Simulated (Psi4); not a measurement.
**A workflow on Si2H6 (disilane)**

We compute a geometry optimisation (wB97X-D/def2-SVP), then vibrational wavenumbers of Si2H6 (disilane). 

Program for the calculation: Psi4 1.11.

### Step 1. The molecule

The species is Si2H6 (8 atoms), meant as a singlet with charge 0. SMILES: `[SiH3][SiH3]`. Geometry: relaxed at PBE0-D4/def2-TZVP. The run starts from this shape.

Bond lengths: Si1–Si2 2.338 Å, Si1–H3 1.488 Å, Si1–H4 1.488 Å, Si1–H5 1.488 Å, Si2–H6 1.488 Å, Si2–H7 1.488 Å, Si2–H8 1.488 Å. Some angles: Si1–Si2–H6 110.3°, Si1–Si2–H7 110.3°, Si1–Si2–H8 110.3°, Si2–Si1–H3 110.3°, Si2–Si1–H4 110.3°, Si2–Si1–H5 110.3°, H6–Si2–H7 108.7°, H6–Si2–H8 108.7°, H7–Si2–H8 108.7°, H3–Si1–H4 108.7°.

### Step 2. A structure relaxation at wB97X-D/def2-SVP (density fitting) (run 1)

Input file run.py:

```python
import psi4

psi4.set_memory('1600 MB')
psi4.set_num_threads(1)
psi4.set_output_file('psi4.out', False)

molecule = psi4.geometry("""
0 1
Si    -0.340500     0.490200    -1.004900
Si     0.363500    -0.504400     0.991000
H      0.833900     0.948200    -1.794900
H     -1.112900    -0.483900    -1.821900
H     -1.208000     1.664100    -0.717900
H      1.139000     0.468600     1.806300
H      1.228100    -1.680500     0.704000
H     -0.811000    -0.959200     1.782600
units angstrom
""")

psi4.set_options({
    'basis': 'def2-SVP',
    'geom_maxiter': 60,
})

E = psi4.optimize("wb97x-d", molecule=molecule)
print(f'total energy {E:.8f} hartree = {E * 27.211386:.5f} eV')
molecule.save_xyz_file('final.xyz', False)
```

The run is started by

```console
$ python run.py
```

psi4.out:

```text
[...]
  Running in c1 symmetry.
[...]
  Nuclear repulsion =   90.773081159957201
[...]
  Multiplicity = 1
[...]
  Nalpha       = 17
  Nbeta        = 17
[...]
    Number of basis functions: 66
[...]
   @DF-RKS iter   1:  -582.36625487245897   -5.78635e-01   2.15862e-03 DIIS/ADIIS
[...]
   @DF-RKS iter   5:  -582.38465005689443   -1.22782e-11   9.78060e-09 DIIS
[...]
  @DF-RKS Final Energy:  -582.38465005689443
   => Energetics <=
    Nuclear Repulsion Energy =             90.4789319036124766
    One-Electron Energy =                -985.7163540537621884
    Two-Electron Energy =                 344.4876591625630340
    DFT Exchange-Correlation Energy =     -31.6323672403443581
    Empirical Dispersion Energy =          -0.0025198289634273
    VV10 Nonlocal Energy =                  0.0000000000000000
    Total Energy =                       -582.3846500568945430
[...]
 Multipole Moments:
 ------------------------------------------------------------------------------------
     Multipole            Electronic (a.u.)      Nuclear  (a.u.)        Total (a.u.)
 ------------------------------------------------------------------------------------
 L = 1.  Multiply by 2.5417464519 to convert [e a0] to [Debye]
 Dipole X            :         -0.0000043            0.0000026           -0.0000017
 Dipole Y            :         -0.0000094            0.0000084           -0.0000010
 Dipole Z            :         -0.0000010            0.0000021            0.0000011
 Magnitude           :                                                    0.0000023
[...]
  -Total Gradient:
     Atom            X                  Y                   Z
    ------   -----------------  -----------------  -----------------
       1        0.000027091572    -0.000050142529     0.000091015769
       2       -0.000027486711     0.000050598229    -0.000090538260
       3        0.000004966513     0.000010082544    -0.000022872699
       4       -0.000010827788     0.000000933599    -0.000021553645
       5       -0.000014293058     0.000013582381    -0.000010826175
       6        0.000013040147    -0.000001475293     0.000020145159
       7        0.000012595522    -0.000014846496     0.000011245243
       8       -0.000005235576    -0.000008861093     0.000023493502
[...]
    Final optimized geometry and variables:
    Molecular point group: c1
    Full point group: C1
    Geometry (in Angstrom), charge = 0, multiplicity = 1:
    SI          -0.353226130620     0.499059479032    -1.001432864860
    SI           0.353226030715    -0.499059802836     1.001432782229
    H            0.825386035897     0.957206546726    -1.793385919628
    H           -1.128587448012    -0.478465965811    -1.819641258150
    H           -1.222471101823     1.676810373538    -0.712465269543
    H            1.130110994576     0.477942488693     1.818820646917
    H            1.221022265858    -1.677879262240     0.712469616217
    H           -0.825457973175    -0.955605192214     1.794204478010
[...]
```

On the terminal:

```text
Optimizer: Optimization complete!
total energy -582.38465006 hartree = -15847.49351 eV
```

Wall time 15 s (1 thread of Intel Xeon 6975P-C (Granite Rapids), shared host); peak memory 0.56 GiB.

Steps, from the record of the run:

```
step  energy from the first frame kept (eV)  largest force (eV/Å)
   0                                 0.0000                0.0845
   1                                -0.0013                0.0269
   2                                -0.0013                0.0055
```

After the run. Bond lengths: Si1–Si2 2.347 Å, Si1–H3 1.492 Å, Si1–H4 1.492 Å, Si1–H5 1.492 Å, Si2–H6 1.492 Å, Si2–H7 1.492 Å, Si2–H8 1.492 Å. Some angles: Si1–Si2–H6 110.2°, Si1–Si2–H7 110.2°, Si1–Si2–H8 110.2°, Si2–Si1–H3 110.2°, Si2–Si1–H4 110.2°, Si2–Si1–H5 110.2°, H6–Si2–H7 108.7°, H6–Si2–H8 108.7°, H7–Si2–H8 108.7°, H3–Si1–H4 108.7°.

### Step 3. Vibrational wavenumbers at wB97X-D/def2-SVP (density fitting) (run 2)

Input file calc.in:

```
memory 1.6 GB

molecule molecule1 {
  0 1
  Si    -0.341725     0.491958    -1.008384
  Si     0.364728    -0.506161     0.994481
  H      0.836888     0.950105    -1.800338
  H     -1.117086    -0.485568    -1.826593
  H     -1.210969     1.669709    -0.719417
  H      1.141613     0.470841     1.811869
  H      1.232524    -1.684981     0.705518
  H     -0.813956    -0.962707     1.787253
  units angstrom
}

set {
  basis def2-SVP
  reference rks
  t 500.0
  rotational_symmetry_number 6
}

result, w = frequencies('wb97x-d', return_wfn=True)
```

The run is started by

```console
$ psi4 calc.in calc.out -n 1
```

calc.out (excerpt; [...] marks lines left out):

```text
[...]
  Running in c1 symmetry.
[...]
  Nuclear repulsion =   90.478934318146656
[...]
  Multiplicity = 1
[...]
  Nalpha       = 17
  Nbeta        = 17
[...]
    Number of basis functions: 66
[...]
   @DF-RKS iter   1:  -582.36643302092750   -5.92478e-01   2.14600e-03 DIIS/ADIIS
[...]
   @DF-RKS iter   8:  -582.38464945918781   -1.88720e-11   8.33325e-09 DIIS
[...]
  @DF-RKS Final Energy:  -582.38464945918781
   => Energetics <=
    Nuclear Repulsion Energy =             90.4841601070279893
    One-Electron Energy =                -985.7272583935014154
    Two-Electron Energy =                 344.4935841764994962
    DFT Exchange-Correlation Energy =     -31.6326152538611289
    Empirical Dispersion Energy =          -0.0025200953527333
    VV10 Nonlocal Energy =                  0.0000000000000000
    Total Energy =                       -582.3846494591876990
[...]
  -Total Gradient:
     Atom            X                  Y                   Z
    ------   -----------------  -----------------  -----------------
       1       -0.000027123836    -0.000022781957     0.000122195751
       2       -0.000216440575    -0.000125305954     0.000050103575
       3        0.000014630323     0.000005728880    -0.000010932425
       4       -0.000008159310    -0.000000387521    -0.000022735224
       5       -0.000011983992     0.000018085038    -0.000025644598
       6        0.000049684236    -0.000016954679    -0.000000066631
       7       -0.000064878196     0.000074309459     0.000102612062
       8        0.000258063444     0.000061654092    -0.000211118174
[...]
  ==> Harmonic Vibrational Analysis <==
[...]
  Freq [cm^-1]                 126.4959            375.8704            376.5182
[...]
  IR activ [km/mol]             0.0001             21.2943             21.3291
[...]
  Freq [cm^-1]                 437.5064            635.4195            635.8166
[...]
  IR activ [km/mol]             0.0007              0.0002              0.0001
[...]
  Freq [cm^-1]                 850.0576            919.3101            941.6914
[...]
  IR activ [km/mol]            472.6101             0.0037              0.2847
[...]
  Freq [cm^-1]                 943.2022            955.4661            955.5691
[...]
  IR activ [km/mol]             0.0368             80.9599             81.0300
[...]
  Freq [cm^-1]                2240.1621           2244.8049           2245.1979
[...]
  Freq [cm^-1]                2249.1629           2253.9334           2253.9939
[...]
```

Standard output:

```text
Warning: used thermodynamics relations inappropriate for low-frequency modes: ['126.4959' '375.8704' '376.5182' '437.5064']
```

Run time: 2.8 min. Hardware: 1 thread of Intel Xeon 6975P-C (Granite Rapids), shared host; peak memory 0.54 GiB.

### Step 4. Results

| quantity | value |
| --- | --- |
| run 1, wB97X-D/def2-SVP: total energy at the end | -582.38465 Eh |
| run 1, wB97X-D/def2-SVP: dipole moment | 0.00 D |
| run 1, wB97X-D/def2-SVP: HOMO energy | -10.26 eV |
| run 1, wB97X-D/def2-SVP: LUMO energy | 2.25 eV |
| run 1, wB97X-D/def2-SVP: HOMO–LUMO gap | 12.51 eV |
| run 1, wB97X-D/def2-SVP: dispersion energy | -6.62 kJ/mol |
| run 2, wB97X-D/def2-SVP: lowest harmonic wavenumber | 126 cm⁻¹ |
| run 2, wB97X-D/def2-SVP: highest harmonic wavenumber | 2254 cm⁻¹ |
| run 2, wB97X-D/def2-SVP: zero-point energy | 129.4 kJ/mol |
| run 2, wB97X-D/def2-SVP: ideal-gas entropy at 500 K (symmetry number 6 as used) | 77.0 cal/(mol K) |

What this shows: The optimisation (run 1, wB97X-D/def2-SVP) took 3 steps and changed the energy by -0.001 eV. All 18 modes (run 2, wB97X-D/def2-SVP) are real, so the shape is a minimum at this level.
